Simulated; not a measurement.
**Isomers**

Structures of C3H5N, closed shell, relaxed at PBE0-D4/def2-TZVP (vibrations not checked; lower isomers may exist, and structures with a doubtful reference or unclear bonds are left out). Computed with an electronic-structure code (basis: def2-TZVPP); correlated methods freeze the cores. B3LYP uses VWN-RPA correlation.

(1) Rank them by CCSD(T) energy, lowest first, and give each one's height above the lowest. Links in brackets join atoms within 1.22 times the sum of their covalent radii (1.1 for two metals). (An estimate is asked for; the value comes from the calculation.)
A.
C₃H₅N (CCC#N)
```
9
angstrom
C -0.3968 0.8227 -0.4400
C -0.1072 -0.3235 0.5245
C 0.9906 -1.1646 0.0731
N 1.8601 -1.8178 -0.2994
H -0.6689 0.4434 -1.4256
H -1.2237 1.4252 -0.0617
H 0.4759 1.4668 -0.5531
H -0.9893 -0.9581 0.6485
H 0.1475 0.0597 1.5167
```
B.
C₃H₅N ([CH2][CH]1[CH][NH]1)
```
9
angstrom
N 0.5742 -0.5346 1.0841
C 0.6401 -0.0397 -0.3355
C -0.0310 -1.3073 0.1705
C -0.3105 0.9260 -0.6247
H -0.2279 1.5773 -1.4856
H -1.2181 0.9670 -0.0361
H 1.6092 -0.0944 -0.8106
H -1.1070 -1.5107 0.1996
H 0.0135 0.0100 1.7532
```
C.
C₃H₅N ([CH][NH][CH][CH2])
```
9
angstrom
C -0.1962 1.3726 -0.5825
C 0.0364 0.3725 0.2538
C 0.2352 -2.0480 0.6043
N 0.0222 -0.9838 -0.1268
H -0.4159 1.2024 -1.6311
H -0.1726 2.3961 -0.2357
H 0.2581 0.5162 1.3057
H -0.1844 -1.1306 -1.1103
H 0.4395 -1.6746 1.6298
```
D.
a complex of C₃H₃N (C=C=C=N) + H₂
```
9
angstrom
C -0.4934 0.7535 -1.0338
C -0.4661 0.3986 0.2260
C -0.4040 0.0126 1.4359
N -0.4350 -0.2539 2.6379
H 0.0806 0.2228 -1.7909
H -1.0919 1.5949 -1.3764
H 1.7279 -2.1973 -0.8611
H 1.2983 -1.7448 -0.4494
H 0.1424 -1.0502 2.9072
```

(2) Do PBE-D4, r2SCAN-D4, PBE0-D4, B3LYP-D4, wB97M-V, HF, MP2 give the same order? (Judge from chemistry; the calculation decides.)

No T1 diagnostic of these runs exceeds 0.020. The restricted Hartree–Fock reference is unstable towards an unrestricted one at one or more of these structures. A large double-excitation amplitude points to some diradical character; no triplet was computed.

For scale, one of the runs: CCSD(T)/def2-TZVPP, 194 basis functions, launched by `dft run in.yaml --threads 2 --pin off --events-out ev --progress --plain --max-ram 4352MiB`. Time: 55 s of wall clock on 2 CPU threads of an Intel Xeon Platinum 8259CL; the host was shared. Peak host memory: 2.4 GiB.

Answers

(1) The calculation gives: A (0.000 eV), C (2.837 eV), D (3.405 eV), B (4.067 eV). Heights count from the lowest.

(2) Computed: All do.
